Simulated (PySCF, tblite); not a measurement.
# C2H2O: bond homolysis, part 2 of 2

tblite 0.8.0 and PySCF 2.14.0. Atoms count from 0. Earlier steps stand in the parts before.

### 9 Geometry optimisation at PBE0-D3(BJ)/def2-SVP

This step treats C₂HO radical, labelled `[CH]=C=O` (the label fixes atoms and charge, not where charge and spin sit).

What the job is given:

```
{"job": {"xc": "PBE0", "basis": "def2-SVP", "d3": "d3bj", "grid": 1, "kind": "geom"}, "charge": 0, "multiplicity": 2}
C     -0.370905    -0.387431    -0.046400
C      0.842109    -0.114045     0.071836
O      1.985554     0.144580     0.185969
H     -1.386779    -0.617489    -0.152118
```

Standard output:

```text
step   0  E = -151.63671100  max force = 0.022278
step   1  E = -151.63782128  max force = 0.003354
step   2  E = -151.63782771  max force = 0.000063
optimisation converged
```

Run time: 3.9 s. Hardware: 1 thread of Arm Neoverse N1, shared host.

The steps of the relaxation:

```tsv
step	energy from step 0 (eV)	largest force component (eV/Å)
0	0.0000	1.1456
1	-0.0302	0.1725
2	-0.0304	0.0032
```

Distances of close pairs at the start and the end, largest changes first:

```tsv
bond	before (Å)	after (Å)	change (Å)
C0–H3	1.047	1.073	+0.026
C0–C1	1.249	1.268	+0.019
C1–O2	1.178	1.180	+0.003
```

The end geometry stands in the next job.

```tsv
at the end point	value
point group (found at 0.08 Å tolerance)	C∞v
rotational constants (GHz, main isotopes)	10.735, 10.735
dipole moment (D)	1.98
⟨S²⟩	0.762
```

### 10 Harmonic vibrations (C₂HO radical): PBE0-D3(BJ)/def2-SVP

What the job is given:

```
{"job": {"xc": "PBE0", "basis": "def2-SVP", "d3": "d3bj", "grid": 2, "kind": "hessian"}, "charge": 0, "multiplicity": 2}
C     -0.374920    -0.385736    -0.048604
C      0.857674    -0.112178     0.073530
O      2.004528     0.142889     0.187596
H     -1.416828    -0.620000    -0.153274
```

Standard output:

```text
coarse grid: 3880 points
cycle   1  E = -151.5333374432  dE =  4.595e-01  |g| = 4.192e-01  |ddm| = 1.727e+00
cycle   2  E = -151.1515667026  dE =  3.818e-01  |g| = 1.050e+00  |ddm| = 1.135e+00
cycle   3  E = -151.6045454435  dE = -4.530e-01  |g| = 8.262e-02  |ddm| = 8.618e-01
cycle   4  E = -151.6068421027  dE = -2.297e-03  |g| = 5.674e-02  |ddm| = 1.129e-01
cycle   5  E = -151.6086261352  dE = -1.784e-03  |g| = 1.294e-02  |ddm| = 5.715e-02
cycle   6  E = -151.6087616711  dE = -1.355e-04  |g| = 4.892e-03  |ddm| = 1.604e-02
cycle   7  E = -151.6088029748  dE = -4.130e-05  |g| = 1.607e-03  |ddm| = 1.186e-02
cycle   8  E = -151.6088081245  dE = -5.150e-06  |g| = 3.905e-04  |ddm| = 4.694e-03
final grid: 39000 points
cycle   9  E = -151.6378262139  dE =  7.824e-07  |g| = 5.756e-03  |ddm| = 1.293e-02
cycle  10  E = -151.6377735681  dE =  5.265e-05  |g| = 1.280e-02  |ddm| = 1.251e-02
cycle  11  E = -151.6378394271  dE = -6.586e-05  |g| = 7.118e-04  |ddm| = 9.304e-03
cycle  12  E = -151.6378397193  dE = -2.922e-07  |g| = 1.536e-04  |ddm| = 7.350e-04
cycle  13  E = -151.6378397564  dE = -3.712e-08  |g| = 9.630e-05  |ddm| = 2.928e-04
cycle  14  E = -151.6378397703  dE = -1.387e-08  |g| = 4.251e-05  |ddm| = 2.155e-04
cycle  15  E = -151.6378397725  dE = -2.152e-09  |g| = 5.672e-06  |ddm| = 1.051e-04
cycle  16  E = -151.6378397725  dE = -4.309e-11  |g| = 1.395e-06  |ddm| = 1.223e-05
converged SCF energy = -151.6378397725

mode    cm-1
  1    -205.5
  2     462.5
  3     542.7
  4     573.2
  5    1337.9
  6    2166.8
  7    3487.7
ZPE 52.494  H(298)-E 64.282  G(298)-E -6.850 kJ/mol  S 238.58 J/(mol K)
```

Run time: 24 s. Hardware: 1 thread of Arm Neoverse N1, shared host; peak memory 0.65 GiB.

Zero-point energy 52.49 kJ/mol (xTB gave 50.92). The log holds an imaginary mode, so this geometry is no minimum and the value is not that of one.

### 11 Relaxing the molecule at PBE0-D3(BJ)/def2-SVP

This step treats C2HO radical, labelled `[CH]=C=O` (the label fixes atoms and charge, not where charge and spin sit).

What the job is given:

```
{"job": {"xc": "PBE0", "basis": "def2-SVP", "d3": "d3bj", "grid": 1, "kind": "geom"}, "charge": 0, "multiplicity": 2}
C     -0.373544    -0.380924    -0.073132
C      0.856879    -0.114939     0.087587
O      2.004613     0.143167     0.186191
H     -1.425086    -0.648830    -0.006303
```

Standard output:

```text
step   0  E = -151.63778375  max force = 0.011892
step   1  E = -151.61835103  max force = 0.127885
step   2  E = -151.63697899  max force = 0.032966
step   3  E = -151.63775913  max force = 0.008001
step   4  E = -151.63783365  max force = 0.000669
step   5  E = -151.63783465  max force = 0.000262
optimisation converged
```

Wall time 8.4 s (1 thread of Arm Neoverse N1, shared host); peak memory 0.36 GiB.

Along the way: (the energy doesn't fall at every step)

```tsv
step	energy from step 0 (eV)	largest force component (eV/Å)
0	0.0000	0.6115
1	0.5288	6.5761
2	0.0219	1.6952
3	0.0007	0.4114
4	-0.0014	0.0344
5	-0.0014	0.0135
```

Close pairs (by a distance rule), those that changed most:

```tsv
bond	before (Å)	after (Å)	change (Å)
C0–H3	1.087	1.073	-0.014
C0–C1	1.269	1.269	-0.000
C1–O2	1.181	1.180	-0.000
```

The end geometry stands in the next job.

```tsv
at the end point	value
point group (found at 0.08 Å tolerance)	C∞v
rotational constants (GHz, main isotopes)	10.737, 10.736
dipole moment (D)	1.98
⟨S²⟩	0.762
```

### 12 Harmonic vibrations (C2HO radical): PBE0-D3(BJ)/def2-SVP

What the job is given:

```
{"job": {"xc": "PBE0", "basis": "def2-SVP", "d3": "d3bj", "grid": 2, "kind": "hessian"}, "charge": 0, "multiplicity": 2}
C     -0.371607    -0.377162    -0.075721
C      0.852808    -0.127411     0.142956
O      1.993428     0.109167     0.332608
H     -1.411827    -0.606140    -0.205389
```

Standard output:

```text
coarse grid: 3880 points
cycle   1  E = -151.5334287022  dE =  4.597e-01  |g| = 4.193e-01  |ddm| = 1.726e+00
cycle   2  E = -151.1518497373  dE =  3.816e-01  |g| = 1.049e+00  |ddm| = 1.133e+00
cycle   3  E = -151.6046221097  dE = -4.528e-01  |g| = 8.279e-02  |ddm| = 8.603e-01
cycle   4  E = -151.6069318769  dE = -2.310e-03  |g| = 5.680e-02  |ddm| = 1.132e-01
cycle   5  E = -151.6087199151  dE = -1.788e-03  |g| = 1.293e-02  |ddm| = 5.740e-02
cycle   6  E = -151.6088552181  dE = -1.353e-04  |g| = 4.887e-03  |ddm| = 1.608e-02
cycle   7  E = -151.6088964424  dE = -4.122e-05  |g| = 1.606e-03  |ddm| = 1.184e-02
cycle   8  E = -151.6089015871  dE = -5.145e-06  |g| = 3.901e-04  |ddm| = 4.693e-03
final grid: 39000 points
cycle   9  E = -151.6378345684  dE = -1.853e-07  |g| = 5.509e-03  |ddm| = 1.279e-02
cycle  10  E = -151.6377865669  dE =  4.800e-05  |g| = 1.223e-02  |ddm| = 1.196e-02
cycle  11  E = -151.6378466709  dE = -6.010e-05  |g| = 6.913e-04  |ddm| = 8.885e-03
cycle  12  E = -151.6378469462  dE = -2.752e-07  |g| = 1.521e-04  |ddm| = 7.249e-04
cycle  13  E = -151.6378469810  dE = -3.486e-08  |g| = 9.370e-05  |ddm| = 2.836e-04
cycle  14  E = -151.6378469941  dE = -1.307e-08  |g| = 4.193e-05  |ddm| = 2.072e-04
cycle  15  E = -151.6378469962  dE = -2.130e-09  |g| = 5.586e-06  |ddm| = 1.045e-04
cycle  16  E = -151.6378469963  dE = -4.553e-11  |g| = 1.368e-06  |ddm| = 1.251e-05
converged SCF energy = -151.6378469963

mode    cm-1
  1    -208.1
  2     200.2
  3     516.1
  4     573.8
  5    1337.8
  6    2164.4
  7    3488.4
ZPE 50.775  H(298)-E 63.405  G(298)-E -9.484 kJ/mol  S 244.47 J/(mol K)
```

Run time: 24 s. Hardware: 1 thread of Arm Neoverse N1, shared host; peak memory 0.65 GiB.

Zero-point energy 50.77 kJ/mol (xTB gave 50.92). The log holds an imaginary mode, so this geometry is no minimum and the value is not that of one.

### 13 Single point (C₂HO radical): M06-2X/def2-TZVP

Geometry: PBE0-D3(BJ)/def2-SVP.

What the job is given:

```
{"job": {"kind": "sp", "xc": "M06-2X", "basis": "def2-TZVP", "grid": 3}, "charge": 0, "multiplicity": 2}
C     -0.371607    -0.377162    -0.075721
C      0.852808    -0.127411     0.142956
O      1.993428     0.109167     0.332608
H     -1.411827    -0.606140    -0.205389
```

Standard output:

```text
coarse grid: 18016 points
cycle   1  E = -151.8431815588  dE =  5.305e-01  |g| = 4.173e-01  |ddm| = 1.509e+00
cycle   2  E = -151.6910262017  dE =  1.522e-01  |g| = 7.810e-01  |ddm| = 8.928e-01
cycle   3  E = -151.9186682258  dE = -2.276e-01  |g| = 4.806e-02  |ddm| = 6.487e-01
cycle   4  E = -151.9196076970  dE = -9.395e-04  |g| = 3.396e-02  |ddm| = 5.268e-02
cycle   5  E = -151.9202898072  dE = -6.821e-04  |g| = 1.044e-02  |ddm| = 3.384e-02
cycle   6  E = -151.9204181512  dE = -1.283e-04  |g| = 4.025e-03  |ddm| = 1.515e-02
cycle   7  E = -151.9204581889  dE = -4.004e-05  |g| = 1.494e-03  |ddm| = 1.219e-02
cycle   8  E = -151.9204626823  dE = -4.493e-06  |g| = 4.999e-04  |ddm| = 3.581e-03
final grid: 52128 points
cycle   9  E = -151.9209174862  dE = -3.237e-06  |g| = 5.476e-04  |ddm| = 7.907e-03
cycle  10  E = -151.9209175932  dE = -1.070e-07  |g| = 6.687e-04  |ddm| = 9.361e-04
cycle  11  E = -151.9209177692  dE = -1.760e-07  |g| = 1.547e-04  |ddm| = 5.343e-04
cycle  12  E = -151.9209178126  dE = -4.335e-08  |g| = 8.351e-05  |ddm| = 2.690e-04
cycle  13  E = -151.9209178235  dE = -1.090e-08  |g| = 4.624e-05  |ddm| = 1.567e-04
cycle  14  E = -151.9209178273  dE = -3.816e-09  |g| = 1.659e-05  |ddm| = 1.001e-04
converged SCF energy = -151.9209178273
```

Wall time 9 s (1 thread of Arm Neoverse N1, shared host); peak memory 0.4 GiB.

### 14 Bond homolysis: M06-2X/def2-TZVP

This step combines the energies above: geometries from PBE0-D3(BJ)/def2-SVP, zero-point and thermal terms from PBE0-D3(BJ)/def2-SVP.

What the job is given:

```
{"job": {"kind": "bd", "cap": 8, "geom": {"xc": "PBE0", "basis": "def2-SVP", "d3": "d3bj", "grid": 1}, "hess": 1, "level": {"xc": "M06-2X", "basis": "def2-TZVP", "grid": 3}}, "charge": 0, "multiplicity": 1}
C     -0.537157     0.020250    -0.063638
C      0.769858    -0.026821     0.071533
O      1.923644    -0.068762     0.190493
H     -1.034314     0.987032    -0.143088
H     -1.106833    -0.908597    -0.093393
```

Output (the driver's rows laid out field by field):

```text
homolysis bond by bond, M06-2X/def2-TZVP // PBE0-D3(BJ)/def2-SVP

row 1
  atoms                   0 3
  elements                C H
  length                  1.09
  fragments               formula C2HO, charge 0, multiplicity 2, smiles [CH]=C=O, kept yes, pieces 1, point_group C*v, faults imaginary_mode, largest_spin C 0.745; formula H, charge 0, multiplicity 2, smiles [H], kept yes, pieces 1
  electronic              472.6
  zero_kelvin             439.98
  enthalpy                447.07
  free_energy             412.03
```

Wall time 98 s (1 thread of Arm Neoverse N1, shared host); peak memory 0.4 GiB.

Some single points behind these values are not shown above.

Dissociation energies (kJ/mol, gas phase, 298 K for the thermal columns):

```tsv
bond	fragments	electronic	enthalpy	free energy
C0–H3	[CH]=C=O + [H]	472.6	447.1	412.0
```

The driver flags rows whose values are rough: an imaginary mode (C0–H3).

### 15 Results

This closing draws on all 2 parts.

| quantity | value |
| --- | --- |
| strongest single infrared mode (GFN2-xTB) | 2308 cm⁻¹, 952 km/mol |
| zero-point energy (GFN2-xTB) | 19.4 kcal/mol |
| point group | C2v |
| rotational constants (main isotopes) | 278.50, 10.28, 9.91 GHz |
| surface potential, least and greatest | -0.85 V and 1.42 V |
| bond enthalpy (ΔH), C0–H3 (M06-2X/def2-TZVP) | 447.1 kJ/mol |

All 9 modes are real, so the xTB geometry is a minimum. The strongest single mode, at 2308 cm⁻¹, moves mainly C1. Unscaled tight-binding wavenumbers are off by several per cent, some by more. Its intensities can rank the bands wrongly. The optimisation took 2 steps and gained 0.039 eV; among the close pairs (by a distance rule), C0–C1 changed most, from 1.289 to 1.315 Å (PBE0/def2-SVP). The bond enthalpy (ΔH) at C0–H3 is 447.1 kJ/mol at M06-2X/def2-TZVP; zero-point and thermal terms move it by -25.5 kJ/mol from the electronic value. The driver flags rows whose values are rough: an imaginary mode (C0–H3).
